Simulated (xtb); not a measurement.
# C3H6FN (SMILES C/C=C(\N)F): an attempt with xtb

Aim: an optimisation and a trajectory of C3H6FN.

Program for the calculation: xtb 6.7.1 later snapshot.

4 further runs of the same task are left out: 4 set aside as unsound or not needed.

**1. The molecule**

C3H6FN: 11 atoms, total charge 0, spin state singlet. As SMILES, `C/C=C(\N)F`. All atoms were displaced at random from a relaxed shape. The run starts from this shape.

Bond lengths: C1–C2 1.539 Å, C2–C3 1.289 Å, C3–N4 1.332 Å, C3–F5 1.460 Å, C1–H6 1.001 Å, C1–H7 1.107 Å, C1–H8 1.006 Å, C2–H9 1.149 Å, N4–H10 1.001 Å, N4–H11 0.926 Å. Some angles: C1–C2–C3 128.9°, C2–C3–N4 130.9°, C2–C3–F5 120.4°, N4–C3–F5 108.7°, C1–C2–H9 113.1°, C3–C2–H9 117.9°, C2–C1–H6 107.6°, C2–C1–H7 104.8°, C2–C1–H8 100.9°, C3–N4–H10 120.5°.

**2. The job**

Input file xtb.inp:

```
$md
   temp=298.15
   time=0.5
   step=1
   dump=50
   hmass=1
   shake=0
   nvt=false
$opt
   exact rf
$end
```

Input file geom.xyz:

```xyz
12
C3H6FN
C     -1.38634    -0.66906     0.48735
C     -0.28825     0.39995     0.63364
C      0.80780     0.53043    -0.03233
N      1.33031    -0.21433    -1.00494
F      1.71546     1.63958     0.24808
H     -2.23288    -0.20090     0.22953
H     -1.03775    -1.32298    -0.33440
H     -1.43259    -1.02292     1.42746
H     -0.48050     1.12760     1.50201
H      2.08942     0.13262    -1.55753
H      0.73380    -0.69760    -1.52357
```

Run with:

```
$ xtb geom.xyz --omd --cycles 500 --iterations 50 -I xtb.inp --gfn1 --gbsa cs2 > xtb.out
```

Output:

```text
* xtb version 6.7.1
########################################################################
[ERROR] Program stopped due to fatal error
-3- reading geometry input 'geom.xyz' failed
-2- Error: Atom number missmatch in xyz file
 --> geom.xyz:1:1-2
  |
1 | 12
  | ^^ found 11 atoms in input
  |
-1- prog_main_parseArguments: The use of '--gfn1' is discouraged, please use '--gfn 1' next time
########################################################################
```

Standard error:

```text
ERROR STOP
Error termination. Backtrace:
abnormal termination of xtb
```

It took 0.024 s on 1 thread of Arm Neoverse N1, shared host.

**3. Diagnosis**

The input was rejected.

The telling line is `2- Error: Atom number missmatch in xyz file`. What is wrong: an atom count or index doesn't match the structure.
